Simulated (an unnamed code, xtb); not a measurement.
# Redistribution: C4H9F + C2H2O → C4H10O + C2HF

Species: C4H9F `CC(C)CF`, singlet; C2H2O (ethynol) `C#CO`, singlet; C4H10O (2-methyl-1-propanol) `CC(C)CO`, singlet; C2HF (fluoroacetylene) `C#CF`, singlet. The partners trade F for OH; both sit on C, so the bond types are kept.

Shapes, held fixed at every level: PBE0-D4/def2-TZVP. Flexible molecules stand in one conformer, not always the lowest. Programs: unnamed code, xtb 6.7.1. Electronic energies: no zero-point or thermal term.

| level | kind | ΔE (kJ/mol) | less CCSD(T)/CBS estimate |
| --- | --- | --- | --- |
| GFN1-xTB | semi-empirical | +43.3 | -4.5 |
| HF/def2-TZVPP | Hartree–Fock | +58.4 | +10.6 |
| PBE-D4/def2-TZVPP | GGA | +49.1 | +1.3 |
| PBE0-D4/def2-TZVPP | global hybrid | +50.7 | +2.9 |
| wB97X-V/def2-TZVPP | range-separated hybrid | +50.7 | +2.9 |
| MP2/def2-TZVPP | perturbation theory | +47.7 | -0.1 |
| CCSD/def2-TZVPP | coupled cluster or CI | +48.3 | +0.5 |
| CCSD(T)/CBS estimate | coupled cluster or CI | +47.8 | 0.0 |

The highest level, CCSD(T)/CBS estimate, gives ΔE = +47.8 kJ/mol; the levels span +43.3 to +58.4. The column of differences is taken from that level and isn't an error. No measured value is set beside it here. The CBS estimate extrapolates MP2 from def2-TZVPP and def2-QZVPP and adds CCSD(T) − MP2 in the triple-zeta set, cores frozen.

Run times: CCSD(T)/def2-TZVPP single point in the unnamed code (4 runs, 4 to 15 atoms), 2.7 s to 6.7 min each on 2 to 4 threads. Each time covers all that its run computed. The hosts were shared, and the unnamed code was a development build.
